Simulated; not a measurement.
Program: an electronic-structure code.

Input:

```yaml
crystal:
  periodic: [false, false, false]
  atoms:
    - { symbol: B, position_ang: [-0.074498, -0.23137, 0.391126] }
    - { symbol: C, position_ang: [0.154351, 0.345117, 1.874933] }
    - { symbol: H, position_ang: [-0.677648, 0.143528, 2.57484] }
    - { symbol: H, position_ang: [1.092243, 0.016745, 2.35916] }
    - { symbol: H, position_ang: [0.223067, 1.445989, 1.789026] }
    - { symbol: H, position_ang: [0.873368, -0.135362, -0.372191] }
    - { symbol: H, position_ang: [-1.157011, -0.030647, -0.125499] }
    - { symbol: S, position_ang: [-0.019688, -2.283979, 0.619111] }
    - { symbol: H, position_ang: [-0.521007, -2.742452, -0.559679] }
    - { symbol: H, position_ang: [-1.170876, -2.568468, 1.290675] }
magnetization:
  spin_polarized: true
  initial_magnetization: 1
basis:
  gaussian: { orbitals: "6-31G*" }
hamiltonian:
  xc: pbe
  dispersion: d4
neb:
  order_check: false
  images: 7
  f_tol: 0.03
  max_iterations: 8
  final_atoms:
    - { symbol: B, position_ang: [-0.0223494, -0.74318358, -0.72427054] }
    - { symbol: C, position_ang: [-0.00660813, 0.07732692, 2.6733343] }
    - { symbol: H, position_ang: [-0.98010958, 0.28920394, 3.14172722] }
    - { symbol: H, position_ang: [0.80304377, 0.30706233, 3.38299608] }
    - { symbol: H, position_ang: [0.1101031, 0.702225, 1.77402465] }
    - { symbol: H, position_ang: [1.03188909, -0.17084091, -0.78513345] }
    - { symbol: H, position_ang: [-1.07716826, -0.17120016, -0.71014661] }
    - { symbol: S, position_ang: [0.0738273, -2.52384785, -0.67997943] }
    - { symbol: H, position_ang: [-1.25406242, -2.82170287, -0.62259606] }
    - { symbol: H, position_ang: [0.04373553, -0.98594181, 2.39154584] }
  initial_path:
    images:
      - { positions_ang: [[-0.074498, -0.23137, 0.391126], [0.154351, 0.345117, 1.874933], [-0.677648, 0.143528, 2.57484], [1.092243, 0.016745, 2.35916], [0.223067, 1.445989, 1.789026], [0.873368, -0.135362, -0.372191], [-1.157011, -0.030647, -0.125499], [-0.019688, -2.283979, 0.619111], [-0.521007, -2.742452, -0.559679], [-1.170876, -2.568468, 1.290675]] }
      - { positions_ang: [[-0.07633454, -0.18155992, 0.28682594], [0.11662757, 0.26983591, 1.88634259], [-0.74755918, 0.02970007, 2.51806049], [1.02673012, -0.13824835, 2.33956792], [0.21382397, 1.3570867, 1.90246659], [0.88491453, -0.09941542, -0.44603484], [-1.15158279, -0.0527697, -0.23725803], [-0.06485433, -2.23206197, 0.65204455], [-0.57931008, -2.78563104, -0.47567328], [-0.90015427, -2.20783529, 1.41516007]] }
      - { positions_ang: [[-0.07817108, -0.13174983, 0.18252587], [0.07890413, 0.19455483, 1.89775217], [-0.81747037, -0.08412786, 2.46128098], [0.96121723, -0.29324169, 2.31997585], [0.20458094, 1.2681844, 2.01590718], [0.89646106, -0.06346884, -0.51987867], [-1.14615458, -0.0748924, -0.34901705], [-0.11002065, -2.18014494, 0.6849781], [-0.63761316, -2.82881008, -0.39166756], [-0.62943254, -1.84720259, 1.53964513]] }
      - { positions_ang: [[-0.08000761, -0.08193975, 0.07822581], [0.0411807, 0.11927374, 1.90916176], [-0.88738155, -0.19795578, 2.40450147], [0.89570435, -0.44823504, 2.30038377], [0.19533792, 1.17928209, 2.12934777], [0.9080076, -0.02752226, -0.59372251], [-1.14072638, -0.09701509, -0.46077608], [-0.15518698, -2.12822791, 0.71791165], [-0.69591624, -2.87198912, -0.30766183], [-0.3587108, -1.48656988, 1.6641302]] }
      - { positions_ang: [[-0.08184415, -0.03212967, -0.02607425], [0.00345727, 0.04399266, 1.92057134], [-0.95729274, -0.31178371, 2.34772196], [0.83019147, -0.60322839, 2.2807917], [0.18609489, 1.09037979, 2.24278836], [0.91955413, 0.00842432, -0.66756635], [-1.13529817, -0.11913779, -0.57253511], [-0.2003533, -2.07631088, 0.7508452], [-0.75421932, -2.91516816, -0.22365611], [-0.08798907, -1.12593717, 1.78861526]] }
      - { positions_ang: [[-0.06697046, -0.20989314, -0.20062332], [0.00094092, 0.05232622, 2.10876208], [-0.96299695, -0.1615368, 2.54622327], [0.82340454, -0.37565571, 2.55634279], [0.16709694, 0.99334109, 2.12559743], [0.94763787, -0.03639198, -0.69695812], [-1.12076569, -0.13215338, -0.60693798], [-0.13180815, -2.18819512, 0.39313904], [-0.8791801, -2.89180183, -0.3233911], [-0.05505792, -1.09093833, 1.93934791]] }
      - { positions_ang: [[-0.05209678, -0.38765662, -0.37517239], [-0.00157543, 0.06065979, 2.29695282], [-0.96870116, -0.01128989, 2.74472459], [0.81661762, -0.14808303, 2.83189389], [0.14809899, 0.89630239, 2.0084065], [0.97572161, -0.08120829, -0.7263499], [-1.10623321, -0.14516898, -0.64134086], [-0.063263, -2.30007937, 0.03543288], [-1.00414087, -2.86843551, -0.42312608], [-0.02212677, -1.05593949, 2.09008055]] }
      - { positions_ang: [[-0.03722309, -0.5654201, -0.54972147], [-0.00409178, 0.06899335, 2.48514356], [-0.97440537, 0.13895702, 2.9432259], [0.80983069, 0.07948965, 3.10744498], [0.12910105, 0.7992637, 1.89121558], [1.00380535, -0.1260246, -0.75574167], [-1.09170074, -0.15818457, -0.67574373], [0.00528215, -2.41196361, -0.32227327], [-1.12910165, -2.84506919, -0.52286107], [0.01080438, -1.02094065, 2.2408132]] }
      - { positions_ang: [[-0.0223494, -0.74318358, -0.72427054], [-0.00660813, 0.07732692, 2.6733343], [-0.98010958, 0.28920394, 3.14172722], [0.80304377, 0.30706233, 3.38299608], [0.1101031, 0.702225, 1.77402465], [1.03188909, -0.17084091, -0.78513345], [-1.07716826, -0.17120016, -0.71014661], [0.0738273, -2.52384785, -0.67997943], [-1.25406242, -2.82170287, -0.62259606], [0.04373553, -0.98594181, 2.39154584]] }
```

Run as:

```bash
$ dft run input.yaml --threads 1 --pin off --max-ram 2048MiB --backend cpu --events-out ev --progress --plain --runs-dir out
```

Q: What does the program answer?

A: The program refused the input.

```
Error: a molecule whose nuclei and cores have a total charge of 34 cannot have a net charge of 0 together with 1 unpaired electrons
```

The PBE-D4/6-31G* path search behind this (10 atoms in its input) lasted 0.03 s of wall time on one thread of Arm Neoverse V1. The host was shared with other jobs. The program was a development build.
